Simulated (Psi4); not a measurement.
# PBE0/6-31G(d) (spherical functions) run of C6H12 (SMILES C1CCCCC1)

What is the energy change on altering one bond length of C6H12 at PBE0/6-31G* (spherical functions)? 

The calculation is run with Psi4 1.11.

### 1 Starting point

The species is C6H12 (18 atoms), meant as a singlet with charge 0. As SMILES, `C1CCCCC1`. Geometry: relaxed at PBE0-D4/def2-TZVP. This is one conformer, not always the lowest.

Some bond lengths: C1–C2 1.523 Å, C2–C3 1.523 Å, C3–C4 1.523 Å, C4–C5 1.523 Å, C1–C6 1.523 Å, C5–C6 1.523 Å, C1–H7 1.098 Å, C1–H8 1.094 Å, C2–H9 1.094 Å, C2–H10 1.098 Å, C3–H11 1.098 Å, C3–H12 1.094 Å, C4–H13 1.094 Å, C4–H14 1.098 Å, C5–H15 1.094 Å, C5–H16 1.098 Å. Some angles: C1–C2–C3 111.4°, C2–C1–C6 111.3°, C2–C3–C4 111.4°, C3–C4–C5 111.3°, C4–C5–C6 111.4°, C1–C6–C5 111.4°, C1–C2–H9 110.3°, C1–C2–H10 109.1°, C3–C2–H9 110.3°, C3–C2–H10 109.1°.

### 2 Energy and forces at PBE0/6-31G(d) (spherical functions)

c6h12.py

```python
import psi4

psi4.set_memory(2200000000)
psi4.set_num_threads(1)
psi4.core.set_output_file('output.dat', False)

molecule = psi4.geometry("""
0 1
C
C 1 1.522984
C 2 1.522974 1 111.3531
C 3 1.522986 2 111.3529 1 -55.07472
C 4 1.522984 3 111.34774 2 55.07173
C 5 1.522974 4 111.3531 3 -55.07183
H 1 1.097596 2 109.0952 3 -65.39161
H 1 1.094251 7 106.47732 6 -119.08179
H 2 1.094242 3 110.34655 4 -177.97446
H 2 1.097603 9 106.48215 3 118.25908
H 3 1.097604 2 109.08868 9 -57.52447
H 3 1.094241 11 106.48272 4 119.08312
H 4 1.094251 5 110.3443 6 -177.96199
H 4 1.097596 13 106.47732 5 118.26297
H 5 1.094242 6 110.34655 1 177.97446
H 5 1.097603 15 106.48215 6 -118.25908
H 6 1.097604 5 109.08868 15 57.52447
H 6 1.094241 17 106.48272 1 -119.08312
units angstrom
symmetry c1
""")

psi4.set_options({
    'basis': '6-31G*',
    'puream': True,
    'e_convergence': 1e-09,
    'd_convergence': 1e-08,
    'scf_type': 'pk',
    'dft_radial_points': 99,
    'dft_spherical_points': 590,
})

e_tot, wfn = psi4.gradient('pbe0', return_wfn=True)
psi4.oeprop(wfn, 'MAYER_INDICES', 'DIPOLE', 'WIBERG_LOWDIN_INDICES', title='PBE0')
print('gradient / Eh bohr^-1')
print(e_tot.np.round(6))
print(f'energy = {wfn.energy():.10f} Eh')
for k, v in sorted(psi4.core.scalar_variables().items()):
    print(f'{k:45s} {v:18.10f}')
```

Run with:

```console
$ python c6h12.py
```

output.dat:

```text
gradient() will perform analytic gradient computation.

   => Loading Basis Set <=

    Name: 6-31G*
    Role: ORBITAL
    Keyword: BASIS

         ---------------------------------------------------------
                                   SCF
                              RKS Reference
                        1 Threads,   2098 MiB Core
         ---------------------------------------------------------

  ==> Geometry <==

    Molecular point group: c1
    Full point group: C1

    Geometry (in Angstrom), charge = 0, multiplicity = 1:

       Center              X                  Y                   Z               Mass
    ------------   -----------------  -----------------  -----------------  -----------------
         C            0.581489463880     1.115292046183    -0.761556119311    12.000000000000
         C            0.581489463880     1.115292046183     0.761427880689    12.000000000000
         C            0.581489463880    -0.303136150538     1.315964854588    12.000000000000
[... 14 lines of this table left out ...]
         H           -0.545220814137     0.284152965649    -2.409439976973     1.007825032230

  Running in c1 symmetry.

  Rotational constants: A =      0.14531  B =      0.14530  C =      0.08305 [cm^-1]
  Rotational constants: A =   4356.32708  B =   4356.02386  C =   2489.64323 [MHz]
  Nuclear repulsion =  256.997833298386126

  Charge       = 0
  Multiplicity = 1
  Electrons    = 48
  Nalpha       = 24
  Nbeta        = 24

  ==> Algorithm <==

  SCF Algorithm Type is PK.
  DIIS enabled.
  MOM disabled.
  Fractional occupation disabled.
  Guess Type is SAD.
  Energy threshold   = 1.00e-09
  Density threshold  = 1.00e-08
  Integral threshold = 1.00e-12

  ==> Primary Basis <==

  Basis Set: 6-31G*
    Blend: 6-31G*
    Number of shells: 60
    Number of basis functions: 108
    Number of Cartesian functions: 114
    Spherical Harmonics?: true
    Max angular momentum: 2

  ==> DFT Potential <==

   => LibXC <=

    Version 7.1.2

   => Composite Functional: PBE0 <=

    PBE0 Hyb-GGA Exchange-Correlation Functional

    Deriv               =              1
    GGA                 =           TRUE
    Meta                =          FALSE

    Exchange Hybrid     =           TRUE
    MP2 Hybrid          =          FALSE

   => Exchange Functionals <=

    0.7500   Perdew, Burke & Ernzerhof

   => Exact (HF) Exchange <=

    0.2500               HF

   => Correlation Functionals <=

    1.0000   Perdew, Burke & Ernzerhof

   => LibXC Density Thresholds  <==

    XC_HYB_GGA_XC_PBEH:  1.00E-15

   => Molecular Quadrature <=

    Radial Scheme          =       TREUTLER
    Pruning Scheme         =           NONE
    Nuclear Scheme         =       TREUTLER

    Blocking Scheme        =         OCTREE
    BS radius alpha        =              1
    Pruning alpha          =              1
    Radial Points          =             99
    Spherical Points       =            590
    Total Points           =         963274
    Total Blocks           =           6514
    Max Points             =            256
    Max Functions          =            108
    Weights Tolerance      =       1.00E-15

  ==> Integral Setup <==

  Using in-core PK algorithm.
   Calculation information:
      Number of atoms:                  18
      Number of AO shells:              60
      Number of primitives:            138
      Number of atomic orbitals:       114
      Number of basis functions:       108

      Integral cutoff                 1.00e-12
      Number of threads:                 1

  Performing in-core PK
  Using 34650882 doubles for integral storage.
  We computed 1604927 shell quartets total.
  Whereas there are 1675365 unique shell quartets.

  ==> DiskJK: Disk-Based J/K Matrices <==

    J tasked:                  Yes
    K tasked:                  Yes
    wK tasked:                  No
    Memory [MiB]:             1037
    Schwarz Cutoff:          1E-12

  Cached 20.0% of DFT collocation blocks in 0.510 [GiB].

  Minimum eigenvalue in the overlap matrix is 5.2939950525E-03.
  Reciprocal condition number of the overlap matrix is 8.6235630684E-04.
    Using symmetric orthogonalization.

  ==> Pre-Iterations <==

  SCF Guess: Superposition of Atomic Densities via on-the-fly atomic UHF (no occupation information).

   -------------------------
    Irrep   Nso     Nmo
   -------------------------
     A        108     108
   -------------------------
    Total     108     108
   -------------------------

  ==> Iterations <==

                        Total Energy        Delta E     RMS |[F,P]|

   @RKS iter SAD:  -235.09218354725635   -2.35092e+02   0.00000e+00
   @RKS iter   1:  -235.16433932032075   -7.21558e-02   8.07273e-03 ADIIS/DIIS
   @RKS iter   2:  -234.96578319188399    1.98556e-01   9.95666e-03 ADIIS/DIIS
   @RKS iter   3:  -235.58319336114636   -6.17410e-01   5.85840e-04 ADIIS/DIIS
   @RKS iter   4:  -235.58499777905493   -1.80442e-03   8.56321e-05 DIIS
   @RKS iter   5:  -235.58504209428935   -4.43152e-05   8.28503e-06 DIIS
   @RKS iter   6:  -235.58504253038890   -4.36100e-07   5.65910e-07 DIIS
   @RKS iter   7:  -235.58504253255344   -2.16454e-09   5.61229e-08 DIIS
   @RKS iter   8:  -235.58504253257621   -2.27658e-11   1.25086e-08 DIIS
   @RKS iter   9:  -235.58504253257709   -8.81073e-13   8.02261e-09 DIIS
  Energy and wave function converged.

  ==> Post-Iterations <==

   Electrons on quadrature grid:
      Ntotal   =   47.9999970533 ; deviation = -2.947e-06

    Orbital Energies [Eh]
    ---------------------

    Doubly Occupied:

       1A    -10.211390     2A    -10.211335     3A    -10.211335
       4A    -10.211150     5A    -10.211150     6A    -10.211009
       7A     -0.850557     8A     -0.756752     9A     -0.756748
[... 4 lines of this table left out ...]
      22A     -0.316916    23A     -0.300334    24A     -0.300332

    Virtual:

      25A      0.100726    26A      0.123745    27A      0.150592
      28A      0.150607    29A      0.177284    30A      0.186123
      31A      0.188822    32A      0.188825    33A      0.201657
[... 24 lines of this table left out ...]
     106A      2.733718   107A      2.733729   108A      2.808870

    Final Occupation by Irrep:
              A
    DOCC [    24 ]
    NA   [    24 ]
    NB   [    24 ]

  @RKS Final Energy:  -235.58504253257709

   => Energetics <=

    Nuclear Repulsion Energy =            256.9978332983861264
    One-Electron Energy =                -825.1677087908265094
    Two-Electron Energy =                 360.5883560879171341
    DFT Exchange-Correlation Energy =     -28.0035231280538461
    Empirical Dispersion Energy =           0.0000000000000000
    VV10 Nonlocal Energy =                  0.0000000000000000
    Total Energy =                       -235.5850425325770914

Computation Completed

Properties will be evaluated at   0.000000,   0.000000,   0.000000 [a0]

Properties computed using the SCF density matrix

 Multipole Moments:

 ------------------------------------------------------------------------------------
     Multipole            Electronic (a.u.)      Nuclear  (a.u.)        Total (a.u.)
 ------------------------------------------------------------------------------------

 L = 1.  Multiply by 2.5417464519 to convert [e a0] to [Debye]
 Dipole X            :         -0.0000003            0.0000003            0.0000000
 Dipole Y            :          0.0000001           -0.0000001            0.0000000
 Dipole Z            :          0.0000002           -0.0000002           -0.0000000
 Magnitude           :                                                    0.0000000

 ------------------------------------------------------------------------------------

	total time  =         76 seconds =       1.27 minutes

         ------------------------------------------------------------
                                   SCF GRAD
         ------------------------------------------------------------

  ==> Geometry <==

    Molecular point group: c1
    Full point group: C1

    Geometry (in Angstrom), charge = 0, multiplicity = 1:

       Center              X                  Y                   Z               Mass
    ------------   -----------------  -----------------  -----------------  -----------------
         C            0.581489463880     1.115292046183    -0.761556119311    12.000000000000
         C            0.581489463880     1.115292046183     0.761427880689    12.000000000000
         C            0.581489463880    -0.303136150538     1.315964854588    12.000000000000
[... 14 lines of this table left out ...]
         H           -0.545220814137     0.284152965649    -2.409439976973     1.007825032230

  Nuclear repulsion =  256.997833298386126

  ==> Basis Set <==

  Basis Set: 6-31G*
    Blend: 6-31G*
    Number of shells: 60
    Number of basis functions: 108
    Number of Cartesian functions: 114
    Spherical Harmonics?: true
    Max angular momentum: 2

  ==> DirectJKGrad: Integral-Direct SCF Gradients <==

    Gradient:                    1
    J tasked:                  Yes
    K tasked:                  Yes
    wK tasked:                  No
    Integrals threads:           1
    Schwarz Cutoff:          1E-12

  ==> DFT Potential <==

   => LibXC <=

    Version 7.1.2

   => Composite Functional: PBE0 <=

    PBE0 Hyb-GGA Exchange-Correlation Functional

    Deriv               =              1
    GGA                 =           TRUE
    Meta                =          FALSE

    Exchange Hybrid     =           TRUE
    MP2 Hybrid          =          FALSE

   => Exchange Functionals <=

    0.7500   Perdew, Burke & Ernzerhof

   => Exact (HF) Exchange <=

    0.2500               HF

   => Correlation Functionals <=

    1.0000   Perdew, Burke & Ernzerhof

   => LibXC Density Thresholds  <==

    XC_HYB_GGA_XC_PBEH:  1.00E-15

   => Molecular Quadrature <=

    Radial Scheme          =       TREUTLER
    Pruning Scheme         =           NONE
    Nuclear Scheme         =       TREUTLER

    Blocking Scheme        =         OCTREE
    BS radius alpha        =              1
    Pruning alpha          =              1
    Radial Points          =             99
    Spherical Points       =            590
    Total Points           =         963274
    Total Blocks           =           6514
    Max Points             =            256
    Max Functions          =            108
    Weights Tolerance      =       1.00E-15

  -Total Gradient:
     Atom            X                  Y                   Z
    ------   -----------------  -----------------  -----------------
       1       -0.000810007621    -0.000651299006     0.000708760329
       2       -0.000054177514    -0.001039170223    -0.000704388628
       3       -0.000816001452     0.000432745083    -0.000849221403
[... 14 lines of this table left out ...]
      18        0.000002714487    -0.000001299727     0.002184448753

	total time  =         23 seconds =       0.38 minutes

Properties will be evaluated at   0.000000,   0.000000,   0.000000 [a0]

Properties computed using the PBE0 density matrix

 Multipole Moments:

 ------------------------------------------------------------------------------------
     Multipole            Electronic (a.u.)      Nuclear  (a.u.)        Total (a.u.)
 ------------------------------------------------------------------------------------

 L = 1.  Multiply by 2.5417464519 to convert [e a0] to [Debye]
 Dipole X            :         -0.0000003            0.0000003            0.0000000
 Dipole Y            :          0.0000001           -0.0000001            0.0000000
 Dipole Z            :          0.0000002           -0.0000002           -0.0000000
 Magnitude           :                                                    0.0000000

 ------------------------------------------------------------------------------------

  Mayer Bond Indices:

  Irrep: 1 Size: 18 x 18

                 1                   2                   3                   4                   5

    1     0.00000000000000     1.00494894591765    -0.00821514570981    -0.00114548878608    -0.00821549987212
    2     1.00494894591765     0.00000000000000     1.00495355067055    -0.00821550038968    -0.00114420316881
    3    -0.00821514570981     1.00495355067055     0.00000000000000     1.00494833285275    -0.00821475018239
[... 14 lines of this table left out ...]
   18    -0.00903158598794     0.00685872190065     0.00011532882858     0.00685928658276    -0.00903142833343

                 6                   7                   8                   9                  10

    1     1.00494836442006     0.93321229404874     0.93742418642233    -0.00903151398894    -0.01126426167678
    2    -0.00821476064730    -0.01126106553416    -0.00903155071006     0.93742410111530     0.93320898173849
    3    -0.00114418477373     0.00025684250840     0.00685892947925    -0.00903161499593    -0.01126606617902
[... 14 lines of this table left out ...]
   18     0.93742419150757    -0.00011901391374    -0.00000380263602     0.00194098445743     0.00014460808427

                11                  12                  13                  14                  15

    1     0.00025848730045     0.00685928724243     0.00011495927595    -0.00019042126376     0.00685930225314
    2    -0.01126607078314    -0.00903142420905     0.00685889638532     0.00025677601840     0.00011532681696
    3     0.93320936058124     0.93742419308565    -0.00903142496327    -0.01126120645152     0.00685885342203
[... 14 lines of this table left out ...]
   18    -0.00000114214792     0.00004346255303     0.00194063949632     0.00014441457955    -0.00000378888979

                16                  17                  18

    1     0.00025845310103    -0.01126452151987    -0.00903158598794
    2    -0.00019067430821     0.00025709435560     0.00685872190065
    3     0.00025712350126    -0.00019067440328     0.00011532882858
[... 14 lines of this table left out ...]
   18    -0.00011905829008    -0.01265312064149     0.00000000000000

  Atomic Valences:

 #  #
 Irrep: 1
      1:    3.836525841176496
      2:    3.836527145168501
      3:    3.836527447270772
      4:    3.836525808948094
      5:    3.836527148338127
      6:    3.836527464609851
      7:    0.926581214046232
      8:    0.924504472254813
      9:    0.924508392549947
     10:    0.926579434844025
     11:    0.926579849862462
     12:    0.924508700511647
     13:    0.924504472463162
     14:    0.926581221303465
     15:    0.924508397822154
     16:    0.926579432673552
     17:    0.926579843188077
     18:    0.924508697149744

  Wiberg Bond Indices using Orthogonal Lowdin Orbitals:

  Irrep: 1 Size: 18 x 18

                 1                   2                   3                   4                   5

    1     0.00000000000000     1.08717310475863     0.04195078223473     0.00837918964076     0.04195074536742
    2     1.08717310475863     0.00000000000000     1.08718323898564     0.04195075027359     0.00838255065849
    3     0.04195078223473     1.08718323898564     0.00000000000000     1.08717217074506     0.04195612840926
[... 14 lines of this table left out ...]
   18     0.02280076816771     0.01140560583633     0.00063785226219     0.01140624146359     0.02280265652431

                 6                   7                   8                   9                  10

    1     1.08717222449385     0.91456249907283     0.91632093520739     0.02280074877630     0.02016567406647
    2     0.04195612290191     0.02016329559537     0.02280196883862     0.91632179178344     0.91454986114730
    3     0.00838249878953     0.00320166304173     0.01140607161159     0.02280269065021     0.02016505505839
[... 14 lines of this table left out ...]
   18     0.91632207250525     0.00188046302993     0.00151295408607     0.00068662591028     0.00016826523790

                11                  12                  13                  14                  15

    1     0.00320385489256     0.01140624149452     0.00063748451336     0.00030452000305     0.01140633747925
    2     0.02016504401958     0.02280265451983     0.01140602032452     0.00320167201055     0.00063786170207
    3     0.91454997763466     0.91632208477170     0.02280175409192     0.02016324744804     0.01140578264405
[... 14 lines of this table left out ...]
   18     0.00003463672780     0.00027323114010     0.00068630891807     0.00016798906326     0.00151386344727

                16                  17                  18

    1     0.00320385618642     0.02016565310757     0.02280076816771
    2     0.00030482903916     0.00320423459162     0.01140560583633
    3     0.00320422853810     0.00030483128480     0.00063785226219
[... 14 lines of this table left out ...]
   18     0.00188019496477     0.00692546156036     0.00000000000000

  Atomic Valences:

 #  #
 Irrep: 1
      1:    4.213604619462819
      2:    4.213610606986654
      3:    4.213610058201602
      4:    4.213604590507152
      5:    4.213610609399749
      6:    4.213610089068314
      7:    1.002784134214880
      8:    1.001105904325139
      9:    1.001105188466950
     10:    1.002786457823800
     11:    1.002786526179940
     12:    1.001105191080826
     13:    1.001105907064588
     14:    1.002784133395882
     15:    1.001105186205293
     16:    1.002786462324259
     17:    1.002786524517259
     18:    1.001105190845187
```

Standard output:

```text
gradient / Eh bohr^-1
[[-8.100e-04 -6.510e-04  7.090e-04]
 [-5.400e-05 -1.039e-03 -7.040e-04]
 [-8.160e-04  4.330e-04 -8.490e-04]
 [ 8.100e-04  6.510e-04 -7.090e-04]
 [ 5.400e-05  1.039e-03  7.040e-04]
 [ 8.160e-04 -4.330e-04  8.490e-04]
 [-1.676e-03  7.280e-04  6.530e-04]
 [-0.000e+00 -2.030e-03  7.940e-04]
 [-1.666e-03 -1.166e-03 -7.960e-04]
 [ 1.545e-03 -9.650e-04 -6.610e-04]
 [-1.677e-03  8.710e-04  4.230e-04]
 [-3.000e-06  1.000e-06 -2.184e-03]
 [ 0.000e+00  2.030e-03 -7.940e-04]
 [ 1.676e-03 -7.280e-04 -6.530e-04]
 [ 1.666e-03  1.166e-03  7.960e-04]
 [-1.545e-03  9.650e-04  6.610e-04]
 [ 1.677e-03 -8.710e-04 -4.230e-04]
 [ 3.000e-06 -1.000e-06  2.184e-03]]
energy = -235.5850425326 Eh
CURRENT ENERGY                                   -235.5850425326
CURRENT REFERENCE ENERGY                         -235.5850425326
DD SOLVATION ENERGY                                 0.0000000000
DFT FUNCTIONAL TOTAL ENERGY                      -235.5850425326
DFT TOTAL ENERGY                                 -235.5850425326
DFT VV10 ENERGY                                     0.0000000000
DFT XC ENERGY                                     -28.0035231281
GRID ELECTRONS ALPHA                               23.9999985266
GRID ELECTRONS BETA                                23.9999985266
GRID ELECTRONS TOTAL                               47.9999970533
NUCLEAR REPULSION ENERGY                          256.9978332984
ONE-ELECTRON ENERGY                              -825.1677087908
PCM POLARIZATION ENERGY                             0.0000000000
PE ENERGY                                           0.0000000000
SCF ITERATION ENERGY                             -235.5850425326
SCF ITERATIONS                                      9.0000000000
SCF TOTAL ENERGY                                 -235.5850425326
TWO-ELECTRON ENERGY                               360.5883560879
XC GRID RADIAL POINTS                              99.0000000000
XC GRID SPHERICAL POINTS                          590.0000000000
XC GRID TOTAL POINTS                           963274.0000000000
```

Wall time 1.7 min (1 thread of AMD EPYC 7R43 (Zen 3), shared host); peak memory 1.1 GiB.

[end of part 1 of 2]
